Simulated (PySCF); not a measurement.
An unknown is described by computed data only.

Formula: C5H8.

- Rotational structure: rotational constants A, B, C: 8.030, 3.911, 2.894 GHz [GFN2-xTB]
- Couplings: largest of the computed one-bond spin–spin couplings (means over like bonds): 13C–1H +260.9, 13C–13C +194.2, 13C–1H +137.7, 13C–1H +134.1 (×6), 13C–13C +71.9, 13C–13C +34.1 (×2) Hz [B3LYP/pcJ-1, spin–dipole term left out]
- 1H NMR: chemical shifts (computed TMS as zero) by class: 2.52 (1 H), 1.47 (1 H), 1.23 (6 H) ppm [GIAO PBE0/pcSseg-1]
- Dipole: 0.75 D [PBE0/pcSseg-1]
- 13C NMR: chemical shifts (computed TMS as zero) by class: 94.6 (1 C), 74.6 (1 C), 25.4 (2 C), 23.0 (1 C) ppm [GIAO PBE0/pcSseg-1]

Electronic properties: PySCF, gas phase, density fitting. Levels stand in brackets. Geometry: GFN2-xTB; no solvent, vibrations or thermal averaging. Each NMR value is the plain mean over a class of atoms that symmetry, rotation or inversion makes alike.

Problem. Propose a structure and show how it fits.

Solution. Numbering: `[CH:1]#[C:2][CH:3]([CH3:4])[CH3:5]`. Its formula, C5H8, gives 2 degrees of unsaturation: 0 rings and 2 π bonds in the structure found. 5 carbons fall into 4 classes; from least to most shielded: alkyne carbon [C2] (94.6 ppm), terminal alkyne carbon [C1] (74.6 ppm), methyl carbon [C4/C5] (25.4 ppm, 2 C), propargylic carbon [C3] (23.0 ppm). Hydrogen classes from least to most shielded: 1 H on a propargylic carbon, C3 (2.52 ppm), 1 H on a terminal alkyne carbon, C1 (1.47 ppm), 6 H on 2 methyl carbons, C4/C5 (1.23 ppm). The couplings run between: +260.9 Hz, terminal alkyne carbon [C1] and its hydrogen; +194.2 Hz, terminal alkyne carbon [C1] and alkyne carbon [C2]; +137.7 Hz, propargylic carbon [C3] and its hydrogen; +134.1 Hz, methyl carbon [C4] and its hydrogen (with 5 like pairs); +71.9 Hz, alkyne carbon [C2] and propargylic carbon [C3]; +34.1 Hz, propargylic carbon [C3] and methyl carbon [C4] (with 1 like pair). The optimised geometry has point group Cs and is an asymmetric top. Structure: `C#CC(C)C`. Computed isomers that give other values at the same levels: `C1=CCCC1` (13C chemical shifts (computed TMS as zero) by class: 137.9 (2 C), 37.0 (2 C), 24.7 (1 C) ppm); `C=C=C(C)C` (13C chemical shifts (computed TMS as zero) by class: 219.1 (1 C), 100.2 (1 C), 76.1 (1 C), 23.2 (2 C) ppm); `C=C1C[C@@H]1C` (13C chemical shifts (computed TMS as zero) by class: 146.2 (1 C), 109.3 (1 C), 20.6 (1 C), 14.0 (1 C), 12.1 (1 C) ppm). The assignments are read from this structure; whether some other isomer fits the data as well wasn't checked.

Wall time of the runs with 13 atoms in the input: PBE0/pcSseg-1 NMR shielding (4 runs), 9.1 to 9.6 s each; B3LYP/pcJ-1 indirect spin-spin coupling, 22 s. They ran on one thread (processor not recorded). This isn't a like-for-like benchmark.
